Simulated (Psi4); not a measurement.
# A workflow on C3H4O3 (ethylene carbonate), part 2 of 3

Psi4 1.11. The steps go on from the part before.

### Step 4. The doublet cation: a structure relaxation at UBP86-D3(BJ)/STO-3G (density fitting) (run 3)

Input file calc.py:

```python
import psi4

psi4.set_memory(1600000000)
psi4.set_num_threads(1)
psi4.core.set_output_file('c3h4o3.out', False)

molecule = psi4.geometry("""
1 2
O     -1.509431    -0.498058     2.290191
C     -0.830536    -0.274063     1.260179
O     -0.709234    -1.214289     0.147054
C      0.197986    -0.590250    -0.854613
C      0.564189     0.841761    -0.301824
O     -0.072367     0.956377     1.038874
H      1.106084    -1.231921    -0.973727
H     -0.332344    -0.532929    -1.836793
H      1.668438     0.973830    -0.190449
H      0.170348     1.653126    -0.962996
symmetry c1
""")

options = {'basis': 'STO-3G', 'reference': 'uks'}
psi4.set_options(options)

e_tot, wfn = psi4.optimize('bp86-d3bj', molecule=molecule, return_wfn=True)
print('E =', round(e_tot, 9))
print(molecule.to_string(dtype='xyz', units='Angstrom'))
```

The run is started by

```sh
$ python calc.py
```

c3h4o3.out:

```text
gradient() will perform analytic gradient computation.

   => Loading Basis Set <=

    Name: STO-3G
    Role: ORBITAL
    Keyword: BASIS

   => BP86-D3(BJ): Empirical Dispersion <=

        s6 =       1.000000
        s8 =       3.282200
        a1 =       0.394600
        a2 =       4.851600

         ---------------------------------------------------------
                                   SCF
                              UKS Reference
                        1 Threads,   1525 MiB Core
         ---------------------------------------------------------

  ==> Geometry <==

    Molecular point group: c1
    Full point group: C1

    Geometry (in Angstrom), charge = 1, multiplicity = 2:

       Center              X                  Y                   Z               Mass
    ------------   -----------------  -----------------  -----------------  -----------------
         O           -1.113682423349    -0.367474448672     1.689730617277    15.994914619570
         C           -0.434787423349    -0.143479448672     0.659718617277    12.000000000000
         O           -0.313485423349    -1.083705448672    -0.453406382723    15.994914619570
         C            0.593734576651    -0.459666448672    -1.455073382723    12.000000000000
         C            0.959937576651     0.972344551328    -0.902284382723    12.000000000000
         O            0.323381576651     1.086960551328     0.438413617277    15.994914619570
         H            1.501832576651    -1.101337448672    -1.574187382723     1.007825032230
         H            0.063404576651    -0.402345448672    -2.437253382723     1.007825032230
         H            2.064186576651     1.104413551328    -0.790909382723     1.007825032230
         H            0.566096576651     1.783709551328    -1.563456382723     1.007825032230

  Running in c1 symmetry.

  Rotational constants: A =      0.23613  B =      0.11765  C =      0.08105 [cm^-1]
  Rotational constants: A =   7078.97556  B =   3526.96742  C =   2429.87397 [MHz]
  Nuclear repulsion =  233.897813727325882

  Charge       = 1
  Multiplicity = 2
  Electrons    = 45
  Nalpha       = 23
  Nbeta        = 22

  ==> Algorithm <==

  SCF Algorithm Type is DF.
  DIIS enabled.
  MOM disabled.
  Fractional occupation disabled.
  Guess Type is SAD.
  Energy threshold   = 1.00e-08
  Density threshold  = 1.00e-08
  Integral threshold = 1.00e-12

  ==> Primary Basis <==

  Basis Set: STO-3G
    Blend: STO-3G
    Number of shells: 22
    Number of basis functions: 34
    Number of Cartesian functions: 34
    Spherical Harmonics?: true
    Max angular momentum: 1

  ==> DFT Potential <==

   => LibXC <=

    Version 7.1.2

   => Composite Functional: BP86-D3BJ2B <=

    BP86 GGA Exchange-Correlation Functional

    Deriv               =              1
    GGA                 =           TRUE
    Meta                =          FALSE

    Exchange Hybrid     =          FALSE
    MP2 Hybrid          =          FALSE

   => Exchange Functionals <=

    1.0000     XC_GGA_X_B88

   => Correlation Functionals <=

    1.0000     XC_GGA_C_P86

   => LibXC Density Thresholds  <==

    XC_GGA_C_P86:  1.00E-15
    XC_GGA_X_B88:  1.00E-15

   => Molecular Quadrature <=

    Radial Scheme          =       TREUTLER
    Pruning Scheme         =           NONE
    Nuclear Scheme         =       TREUTLER

    Blocking Scheme        =         OCTREE
    BS radius alpha        =              1
    Pruning alpha          =              1
    Radial Points          =             75
    Spherical Points       =            302
    Total Points           =         210642
    Total Blocks           =           1650
    Max Points             =            256
    Max Functions          =             33
    Weights Tolerance      =       1.00E-15

   => Loading Basis Set <=

    Name: (STO-3G AUX)
    Role: JKFIT
    Keyword: DF_BASIS_SCF

  ==> Integral Setup <==

  DFHelper Memory: AOs need 0.007 GiB; user supplied 0.938 GiB.
  SCF_SUBTYPE=INCORE selected. In-core MEM_DF algorithm will be used.
  Using in-core AOs.

  ==> MemDFJK: Density-Fitted J/K Matrices <==

    J tasked:                   Yes
    K tasked:                    No
    wK tasked:                   No
    Memory [MiB]:               961
    Algorithm:                 Core
    Schwarz Cutoff:           1E-12
    Mask sparsity (%):       1.5571
    Fitting Condition:        1E-10

   => Auxiliary Basis Set <=

  Basis Set: (STO-3G AUX)
    Blend: DEF2-UNIVERSAL-JKFIT
    Number of shells: 174
    Number of basis functions: 528
    Number of Cartesian functions: 626
    Spherical Harmonics?: true
    Max angular momentum: 4

  Cached 100.0% of DFT collocation blocks in 0.179 [GiB].

  Minimum eigenvalue in the overlap matrix is 2.3883750757E-01.
  Reciprocal condition number of the overlap matrix is 1.0376662363E-01.
    Using symmetric orthogonalization.

  ==> Pre-Iterations <==

  SCF Guess: Superposition of Atomic Densities via on-the-fly atomic UHF (no occupation information).

   -------------------------
    Irrep   Nso     Nmo
   -------------------------
     A         34      34
   -------------------------
    Total      34      34
   -------------------------

  ==> Iterations <==

                           Total Energy        Delta E     RMS |[F,P]|

   @DF-UKS iter SAD:  -335.51704121214902   -3.35517e+02   0.00000e+00
   @DF-UKS iter   1:  -337.38001551786476   -1.86297e+00   1.70233e-02 ADIIS/DIIS
   @DF-UKS iter   2:  -332.83639874834432    4.54362e+00   7.92141e-02 ADIIS/DIIS
   @DF-UKS iter   3:  -336.90671641552314   -4.07032e+00   3.17642e-02 ADIIS/DIIS
   @DF-UKS iter   4:  -337.57281284920941   -6.66096e-01   6.46001e-03 ADIIS/DIIS
   @DF-UKS iter   5:  -337.39536379930917    1.77449e-01   1.57527e-02 ADIIS/DIIS
   @DF-UKS iter   6:  -337.53128416050720   -1.35920e-01   9.37955e-03 ADIIS/DIIS
   @DF-UKS iter   7:  -337.55802670892865   -2.67425e-02   8.22351e-03 ADIIS/DIIS
   @DF-UKS iter   8:  -337.57194682818647   -1.39201e-02   7.09814e-03 ADIIS/DIIS
   @DF-UKS iter   9:  -337.51286124855108    5.90856e-02   1.06015e-02 ADIIS/DIIS
[... 81 lines of further cycles ...]
   @DF-UKS iter  91:  -337.59226321964280    2.96995e-03   5.56305e-03 ADIIS/DIIS
   @DF-UKS iter  92:  -337.57969976380355    1.25635e-02   6.44064e-03 ADIIS/DIIS
   @DF-UKS iter  93:  -337.57972576329797   -2.59995e-05   6.44704e-03 ADIIS/DIIS
   @DF-UKS iter  94:  -337.58116645632572   -1.44069e-03   6.33104e-03 ADIIS/DIIS
   @DF-UKS iter  95:  -337.60445578572694   -2.32893e-02   4.06579e-03 ADIIS/DIIS
   @DF-UKS iter  96:  -337.58604012487262    1.84157e-02   5.91529e-03 ADIIS/DIIS
   @DF-UKS iter  97:  -337.58241321201899    3.62691e-03   6.10781e-03 ADIIS/DIIS
   @DF-UKS iter  98:  -337.58147140470123    9.41807e-04   6.33149e-03 ADIIS/DIIS
   @DF-UKS iter  99:  -337.57853762519466    2.93378e-03   6.43850e-03 ADIIS/DIIS
   @DF-UKS iter 100:  -337.57837353938152    1.64086e-04   6.45207e-03 ADIIS/DIIS

PsiException: Could not converge SCF iterations in 100 iterations.

  Failed to converge.
```

On the terminal:

```text
Some dependencies such as QCElemental have not yet finished migration to pydantic v2. If issues are encountered please downgrade pydantic or upgrade QCElemental as appropriate
psi4.driver.p4util.exceptions.SCFConvergenceError: Could not converge SCF iterations in 100 iterations.
```

Wall time 27 s (1 thread of INTEL XEON PLATINUM 8581C at 2.10GHz (Emerald Rapids), shared host); peak memory 0.42 GiB.

The run stopped without converging.

### Step 5. The doublet cation: a structure relaxation at UBP86-D3(BJ)/STO-3G (density fitting) (run 4)

calc.py: that of step 4 with these lines changed.

```diff
@@ -21,3 +21,3 @@
 
-options = {'basis': 'STO-3G', 'reference': 'uks'}
+options = {'basis': 'STO-3G', 'reference': 'uks', 'level_shift': 0.3, 'level_shift_cutoff': 1e-09, 'd_convergence': 1e-06, 'maxiter': 150}
 psi4.set_options(options)
```

The run is started by

```sh
$ python calc.py
```

c3h4o3.out:

```text
gradient() will perform analytic gradient computation.

   => Loading Basis Set <=

    Name: STO-3G
    Role: ORBITAL
    Keyword: BASIS

   => BP86-D3(BJ): Empirical Dispersion <=

        s6 =       1.000000
        s8 =       3.282200
        a1 =       0.394600
        a2 =       4.851600

         ---------------------------------------------------------
                                   SCF
                              UKS Reference
                        1 Threads,   1525 MiB Core
         ---------------------------------------------------------

  ==> Geometry <==

    Molecular point group: c1
    Full point group: C1

    Geometry (in Angstrom), charge = 1, multiplicity = 2:

       Center              X                  Y                   Z               Mass
    ------------   -----------------  -----------------  -----------------  -----------------
         O           -1.113682423349    -0.367474448672     1.689730617277    15.994914619570
         C           -0.434787423349    -0.143479448672     0.659718617277    12.000000000000
         O           -0.313485423349    -1.083705448672    -0.453406382723    15.994914619570
         C            0.593734576651    -0.459666448672    -1.455073382723    12.000000000000
         C            0.959937576651     0.972344551328    -0.902284382723    12.000000000000
         O            0.323381576651     1.086960551328     0.438413617277    15.994914619570
         H            1.501832576651    -1.101337448672    -1.574187382723     1.007825032230
         H            0.063404576651    -0.402345448672    -2.437253382723     1.007825032230
         H            2.064186576651     1.104413551328    -0.790909382723     1.007825032230
         H            0.566096576651     1.783709551328    -1.563456382723     1.007825032230

  Running in c1 symmetry.

  Rotational constants: A =      0.23613  B =      0.11765  C =      0.08105 [cm^-1]
  Rotational constants: A =   7078.97556  B =   3526.96742  C =   2429.87397 [MHz]
  Nuclear repulsion =  233.897813727325882

  Charge       = 1
  Multiplicity = 2
  Electrons    = 45
  Nalpha       = 23
  Nbeta        = 22

  ==> Algorithm <==

  SCF Algorithm Type is DF.
  DIIS enabled.
  MOM disabled.
  Fractional occupation disabled.
  Guess Type is SAD.
  Energy threshold   = 1.00e-08
  Density threshold  = 1.00e-06
  Integral threshold = 1.00e-12

  ==> Primary Basis <==

  Basis Set: STO-3G
    Blend: STO-3G
    Number of shells: 22
    Number of basis functions: 34
    Number of Cartesian functions: 34
    Spherical Harmonics?: true
    Max angular momentum: 1

  ==> DFT Potential <==

   => LibXC <=

    Version 7.1.2

   => Composite Functional: BP86-D3BJ2B <=

    BP86 GGA Exchange-Correlation Functional

    Deriv               =              1
    GGA                 =           TRUE
    Meta                =          FALSE

    Exchange Hybrid     =          FALSE
    MP2 Hybrid          =          FALSE

   => Exchange Functionals <=

    1.0000     XC_GGA_X_B88

   => Correlation Functionals <=

    1.0000     XC_GGA_C_P86

   => LibXC Density Thresholds  <==

    XC_GGA_C_P86:  1.00E-15
    XC_GGA_X_B88:  1.00E-15

   => Molecular Quadrature <=

    Radial Scheme          =       TREUTLER
    Pruning Scheme         =           NONE
    Nuclear Scheme         =       TREUTLER

    Blocking Scheme        =         OCTREE
    BS radius alpha        =              1
    Pruning alpha          =              1
    Radial Points          =             75
    Spherical Points       =            302
    Total Points           =         210642
    Total Blocks           =           1650
    Max Points             =            256
    Max Functions          =             33
    Weights Tolerance      =       1.00E-15

   => Loading Basis Set <=

    Name: (STO-3G AUX)
    Role: JKFIT
    Keyword: DF_BASIS_SCF

  ==> Integral Setup <==

  DFHelper Memory: AOs need 0.007 GiB; user supplied 0.938 GiB.
  SCF_SUBTYPE=INCORE selected. In-core MEM_DF algorithm will be used.
  Using in-core AOs.

  ==> MemDFJK: Density-Fitted J/K Matrices <==

    J tasked:                   Yes
    K tasked:                    No
    wK tasked:                   No
    Memory [MiB]:               961
    Algorithm:                 Core
    Schwarz Cutoff:           1E-12
    Mask sparsity (%):       1.5571
    Fitting Condition:        1E-10

   => Auxiliary Basis Set <=

  Basis Set: (STO-3G AUX)
    Blend: DEF2-UNIVERSAL-JKFIT
    Number of shells: 174
    Number of basis functions: 528
    Number of Cartesian functions: 626
    Spherical Harmonics?: true
    Max angular momentum: 4

  Cached 100.0% of DFT collocation blocks in 0.179 [GiB].

  Minimum eigenvalue in the overlap matrix is 2.3883750757E-01.
  Reciprocal condition number of the overlap matrix is 1.0376662363E-01.
    Using symmetric orthogonalization.

  ==> Pre-Iterations <==

  SCF Guess: Superposition of Atomic Densities via on-the-fly atomic UHF (no occupation information).

   -------------------------
    Irrep   Nso     Nmo
   -------------------------
     A         34      34
   -------------------------
    Total      34      34
   -------------------------

  ==> Iterations <==

                           Total Energy        Delta E     RMS |[F,P]|

   @DF-UKS iter SAD:  -335.51704121214902   -3.35517e+02   0.00000e+00
   @DF-UKS iter   1:  -337.38001551786476   -1.86297e+00   1.70233e-02 DIIS/ADIIS/SHIFT
   @DF-UKS iter   2:  -336.30775096206742    1.07226e+00   4.35016e-02 DIIS/ADIIS/SHIFT
   @DF-UKS iter   3:  -337.05413735775477   -7.46386e-01   2.80755e-02 DIIS/ADIIS/SHIFT
   @DF-UKS iter   4:  -337.37721322819476   -3.23076e-01   1.77425e-02 DIIS/ADIIS/SHIFT
   @DF-UKS iter   5:  -337.53880708829746   -1.61594e-01   9.09020e-03 DIIS/ADIIS/SHIFT
   @DF-UKS iter   6:  -337.59652786245414   -5.77208e-02   3.22394e-03 DIIS/ADIIS/SHIFT
   @DF-UKS iter   7:  -337.60551860552482   -8.99074e-03   1.09931e-03 DIIS/ADIIS/SHIFT
   @DF-UKS iter   8:  -337.60731431895726   -1.79571e-03   3.99041e-04 DIIS/ADIIS/SHIFT
   @DF-UKS iter   9:  -337.60779507527707   -4.80756e-04   2.64898e-04 DIIS/ADIIS/SHIFT
[... 131 lines of further cycles ...]
   @DF-UKS iter 141:  -337.61602339162584   -1.21005e-04   3.11791e-04 DIIS/ADIIS/SHIFT
   @DF-UKS iter 142:  -337.61607706086505   -5.36692e-05   2.54409e-04 DIIS/ADIIS/SHIFT
   @DF-UKS iter 143:  -337.61612935108866   -5.22902e-05   1.79147e-04 DIIS/ADIIS/SHIFT
   @DF-UKS iter 144:  -337.61614737567027   -1.80246e-05   2.12323e-04 DIIS/ADIIS/SHIFT
   @DF-UKS iter 145:  -337.61617070900570   -2.33333e-05   2.21393e-04 DIIS/ADIIS/SHIFT
   @DF-UKS iter 146:  -337.61621846710386   -4.77581e-05   1.34682e-04 DIIS/ADIIS/SHIFT
   @DF-UKS iter 147:  -337.61623589863689   -1.74315e-05   1.64421e-04 DIIS/ADIIS/SHIFT
   @DF-UKS iter 148:  -337.61622285312126    1.30455e-05   2.71980e-04 DIIS/ADIIS/SHIFT
   @DF-UKS iter 149:  -337.61624549852843   -2.26454e-05   2.62797e-04 DIIS/ADIIS/SHIFT
   @DF-UKS iter 150:  -337.61625635355620   -1.08550e-05   2.82725e-04 DIIS/ADIIS/SHIFT

PsiException: Could not converge SCF iterations in 150 iterations.

  Failed to converge.
```

On the terminal:

```text
Some dependencies such as QCElemental have not yet finished migration to pydantic v2. If issues are encountered please downgrade pydantic or upgrade QCElemental as appropriate
psi4.driver.p4util.exceptions.SCFConvergenceError: Could not converge SCF iterations in 150 iterations.
```

It took 39 s on 1 thread of INTEL XEON PLATINUM 8581C at 2.10GHz (Emerald Rapids), shared host; peak memory 0.42 GiB.

The run stopped without converging.

[end of part 2 of 3]
